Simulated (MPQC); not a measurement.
**AlH3O (AlH2(OH)): levels of theory compared**

Wanted: a comparison of 6 runs (HF/STO-3G, HF/3-21G, HF/def2-SVP, PBE0/def2-SVP, MP2/STO-3G, MP2/aug-cc-pVDZ) of AlH3O (AlH2(OH)). 

The results are computed with MPQC 2.3.1.

## 1. The system as given

AlH3O has 5 atoms, charge 0, and is taken as a singlet. As SMILES, `[H][Al]([H])[OH]`. Geometry: a GFN2-xTB relaxation, a rough one for these elements and not checked as a minimum. This is one conformer, not always the lowest.

Bond lengths: Al1–O4 1.636 Å, Al1–H2 1.532 Å, Al1–H3 1.531 Å, O4–H5 0.949 Å. Angles: Al1–O4–H5 179.6°, H2–Al1–O4 120.0°, H3–Al1–O4 120.0°, H2–Al1–H3 120.0°.

## 2. Energy and forces at HF/STO-3G (run 1)

File run.in:

```
molecule<Molecule>: (
    symmetry = c1
    unit = angstrom
    { atoms geometry } = {
        Al [ 0.271770       0.451120      -0.109270 ]
        H  [ 1.798980       0.417230      -0.221380 ]
        H  [ -0.481020       1.769010      -0.311810 ]
        O  [ -0.555450      -0.920030       0.226660 ]
        H  [ -1.034280      -1.717330       0.415800 ]
    }
)
basis<GaussianBasisSet>: (
    name = "STO-3G"
    molecule = $:molecule
    basisdir = "."
    puream = yes
)
mpqc: (
    checkpoint = no
    savestate = no
    restart = no
    do_energy = yes
    do_gradient = yes
    optimize = no
    mole<CLHF>: (
        molecule = $:molecule
        basis = $:basis
        total_charge = 0
        memory = 1000000000
        print_evals = yes
        print_npa = yes
        maxiter = 120
        value_accuracy = 1e-08
        guess_wavefunction<CLHF>: (
            molecule = $:molecule
            total_charge = 0
            memory = 1000000000
            value_accuracy = 1e-3
            basis<GaussianBasisSet>: (
                name = "STO-2G"
                molecule = $:molecule
            )
        )
    )
)
```

The basis set STO-3G is read from a file made from the Basis Set Exchange's data (not shown).

Started as:

```
mpqc run.in > run.out
```

Log:

```text
MPQC: Massively Parallel Quantum Chemistry
[...]
      CLSCF::init: total charge = 0
[...]
      nbasis = 17
[...]
      iter     1 energy = -305.2131837068 delta = 5.06701e-01
[...]
  LUMO is    13   A =   0.367706
  total scf energy = -314.5832509873
[...]
Value of the MolecularEnergy: -314.5832509873
  Gradient of the MolecularEnergy:
      1    0.0085903369
      2    0.0146363207
      3   -0.0033401633
      4    0.0276586382
      5    0.0027945445
      6   -0.0027429028
      7   -0.0105217125
      8    0.0253061586
      9   -0.0042326570
     10   -0.0308940885
     11   -0.0515458690
     12    0.0121974164
[...]
      symmetry = c1
[...]
```

It took 0.14 s on 1 thread of Arm Neoverse V1, shared host.

## 3. Energy and gradient at HF/3-21G (run 2)

File run.in:

```
molecule<Molecule>: (
   symmetry = c1
   unit = angstrom
   { atoms geometry } = {
      Al [ 0.271770     0.451120    -0.109270 ]
      H  [ 1.798980     0.417230    -0.221380 ]
      H  [ -0.481020     1.769010    -0.311810 ]
      O  [ -0.555450    -0.920030     0.226660 ]
      H  [ -1.034280    -1.717330     0.415800 ]
   }
)
basis<GaussianBasisSet>: (
   name = "3-21G"
   molecule = $:molecule
   basisdir = "."
   puream = yes
)
mpqc: (
   checkpoint = no
   savestate = no
   restart = no
   do_energy = yes
   do_gradient = yes
   optimize = no
   mole<CLHF>: (
      molecule = $:molecule
      basis = $:basis
      total_charge = 0
      memory = 1000000000
      print_evals = yes
      print_npa = yes
      maxiter = 120
      value_accuracy = 1e-08
      guess_wavefunction<ExtendedHuckelWfn>: (
         molecule = $:molecule
         total_charge = 0
         multiplicity = 1
         basis<GaussianBasisSet>: (
            name = "STO-3G"
            molecule = $:molecule
         )
      )
   )
)
```

The basis set 3-21G is read from a file made from the Basis Set Exchange's data (not shown).

Started as:

```
mpqc -o run.out run.in
```

Log:

```text
MPQC: Massively Parallel Quantum Chemistry
[...]
  CLSCF::init: total charge = 0
[...]
  nbasis = 28
[...]
  iter     1 energy = -313.4225814285 delta = 2.61805e-01
[...]
  LUMO is    13   A =   0.079962
  total scf energy = -316.8050258330
[...]
Value of the MolecularEnergy: -316.8050258330
  Gradient of the MolecularEnergy:
      1    0.0033214729
      2    0.0057276596
      3   -0.0014079941
      4   -0.0206267593
      5    0.0015278897
      6    0.0012934383
      7    0.0111801246
      8   -0.0174586921
      9    0.0025803731
     10    0.0087422413
     11    0.0145583496
     12   -0.0034306094
[...]
      symmetry = c1
[...]
```

Wall time 0.32 s (1 thread of Arm Neoverse V1, shared host).

Runs 3 to 5 aren't shown in full; the table further down has their settings and results.

## 4. Energy and forces at MP2/aug-cc-pVDZ (run 6)

File run.in:

```
% AlH3O
molecule<Molecule>: (
   symmetry = c1
   unit = angstrom
   { atoms geometry } = {
      Al [ 0.271770 0.451120 -0.109270 ]
      H  [ 1.798980 0.417230 -0.221380 ]
      H  [ -0.481020 1.769010 -0.311810 ]
      O  [ -0.555450 -0.920030 0.226660 ]
      H  [ -1.034280 -1.717330 0.415800 ]
   }
)
basis<GaussianBasisSet>: (
   name = "aug-cc-pVDZ"
   molecule = $:molecule
   basisdir = "."
   puream = yes
)
mpqc: (
   checkpoint = no
   savestate = no
   restart = no
   do_energy = yes
   do_gradient = yes
   optimize = no
   mole<MBPT2>: (
      molecule = $:molecule
      basis = $:basis
      memory = 1000000000
      method = mp
      nfzc = 6
      reference<CLHF>: (
         molecule = $:molecule
         basis = $:basis
         total_charge = 0
         memory = 1000000000
         print_evals = yes
         maxiter = 120
         value_accuracy = 1e-08
         guess_wavefunction<ExtendedHuckelWfn>: (
            molecule = $:molecule
            total_charge = 0
            multiplicity = 1
            basis<GaussianBasisSet>: (
               name = "STO-3G"
               molecule = $:molecule
            )
         )
      )
   )
)
```

The basis set aug-cc-pVDZ is read from a file made from the Basis Set Exchange's data (not shown).

Started as:

```
mpqc run.in > run.out
```

Log:

```text
MPQC: Massively Parallel Quantum Chemistry
[...]
  CLSCF::init: total charge = 0
[...]
  nbasis = 77
[...]
  iter     1 energy = -315.0843809184 delta = 1.71321e-01
[...]
  LUMO is    13   A =   0.028346
  total scf energy = -318.5701733832
[...]
  MP2 correlation energy [au]:         -0.277443353171
  MP2 energy [au]:                   -318.847616736356
[...]
Value of the MolecularEnergy: -318.8476167364
  Gradient of the MolecularEnergy:
      1   -0.0146379674
      2   -0.0239980016
      3    0.0059508508
      4   -0.0157367208
      5    0.0021791926
      6    0.0007730246
      7    0.0094494886
      8   -0.0128589456
      9    0.0017927619
     10    0.0209320690
     11    0.0346329688
     12   -0.0085117991
[...]
        symmetry = c1
[...]
```

Run time: 35 s. Hardware: 1 thread of Arm Neoverse V1, shared host; peak memory 0.51 GiB.

## 5. All runs side by side

| run | level | starting guess | integration grid | frozen core orbitals | energy (Eh) | HOMO energy (eV) | LUMO energy (eV) | HOMO–LUMO gap (eV) | wall time |
| --- | --- | --- | --- | --- | --- | --- | --- | --- | --- |
| 1 | HF/STO-3G | STO-2G | – | – | -314.583251 | -7.65 | 10.01 | 17.66 | 0.14 s |
| 2 | HF/3-21G | huckel STO-3G | – | – | -316.805026 | -10.91 | 2.18 | 13.09 | 0.32 s |
| 3 | HF/def2-SVP | STO-2G | – | – | -318.423875 | -11.24 | 2.20 | 13.45 | 1.6 s |
| 4 | PBE0/def2-SVP | STO-2G | xfine | – | -319.143990 | -7.83 | -0.53 | 7.30 | 16 s |
| 5 | MP2/STO-3G | STO-2G | – | 6 | -314.644192 | -7.65 | 10.01 | 17.66 | 0.26 s |
| 6 | MP2/aug-cc-pVDZ | huckel STO-3G | – | 6 | -318.847617 | -11.30 | 0.77 | 12.08 | 35 s |

## 6. Results

```
                                          quantity          value
                               run 6: total energy  -318.84762 Eh
        run 6: HOMO energy (Hartree–Fock orbitals)      -11.30 eV
        run 6: LUMO energy (Hartree–Fock orbitals)        0.77 eV
      run 6: HOMO–LUMO gap (Hartree–Fock orbitals)       12.08 eV
run 6: correlation energy (6 core orbitals frozen)     -277.4 mEh
                   run 6: largest force on an atom     2.126 eV/Å
```

What this shows: Among the like runs compared (one geometry, species and surroundings), the HOMO–LUMO gap runs from 7.30 eV (PBE0/def2-SVP) to 17.66 eV (HF/STO-3G). The two ends differ in method and basis. In runs 1, 5 the basis is minimal, so dipoles, gaps and forces are rough. All runs together took 53 s, the longest 35 s.
